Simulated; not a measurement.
**Surface energy of the (10-11) face of hcp Be at several levels of theory**

No measured value is used here.

```tsv
level (code)	value (J/m²)
LDA	2.18
PBE	___
PBEsol	2.08
```

**Question.** Some entries are withheld; supply them.

**Answer.** 
- PBE, value (J/m²): 1.90

Computed faces are unreconstructed. Each level is taken at its own relaxed cell. The program's density-functional and Hartree–Fock values are scalar-relativistic unless marked +SOC, with PAW data made under PBE.
